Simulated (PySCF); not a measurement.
## Which proton of pyridine is most acidic?

System: pyridine, `c1ccncc1` (C5H5N). Coordinates in Å; atoms count from 1 in this order:
```
C    -0.3936    1.1264    0.0133
C    -1.2771    0.0657   -0.1732
C    -0.7621   -1.2314   -0.1858
N     0.5302   -1.5095   -0.0289
C     1.3677   -0.4902    0.1490
C     0.9605    0.8443    0.1784
H    -0.7551    2.1579    0.0299
H    -2.3477    0.2348   -0.3072
H    -1.4299   -2.0883   -0.3305
H     2.4257   -0.7469    0.2758
H     1.6927    1.6406    0.3281
```

Computed at PBE0-D3(BJ)/ma-def2-TZVP // PBE0-D3(BJ)/ma-def2-SVP with PySCF (density fitting, grid level 2). The prefix ma- adds one diffuse s and one diffuse p function on all atoms but H. Zero-point and thermal terms (298.15 K, 1 bar) come from unscaled GFN2-xTB harmonic frequencies, with soft modes damped to free rotors in the entropy. These were taken at the GFN2-xTB minima.

| site | product | ΔH(acid) / kcal/mol | ΔG(acid) / kcal/mol | gas share |
| --- | --- | --- | --- | --- |
| C1 (aromatic carbon) | `[c-]1ccncc1` | 392.8 | 384.9 | 95.4 % |
| C2 (aromatic carbon) | `[c-]1cccnc1` | 395.0 | 386.7 | 4.6 % |
| C3 (aromatic carbon) | `[c-]1ccccn1` | 403.3 | 394.8 | < 0.1 % |

ΔH and ΔG refer to AH → A⁻ + H⁺ in the gas phase. Shares are Boltzmann weights among the listed products; an error of 10 kJ/mol changes a ratio about 56-fold. Sites whose products fell apart, merged with another or lost in a GFN2-xTB screen aren't listed.

C1 (aromatic carbon) comes out 1.8 kcal/mol ahead of C2 in free energy (2.17 kcal/mol in electronic energy). That lies inside the method's error, so the order is undecided and the shares mean little.

Vertical detachment energies of the anions: `[c-]1ccncc1` 1.69 eV, `[c-]1cccnc1` 1.63 eV, `[c-]1ccccn1` 1.15 eV.

Note: the order of C1 and C2 is undecided: the gaps lie inside the method's error (some 10 kJ/mol, one structure a species).

Structures, frequencies and single points took 2.5 min of wall time on 1 thread of AMD EPYC 7B13 (shared host), launched as `OMP_NUM_THREADS=1 python redox_run.py task.json out`.
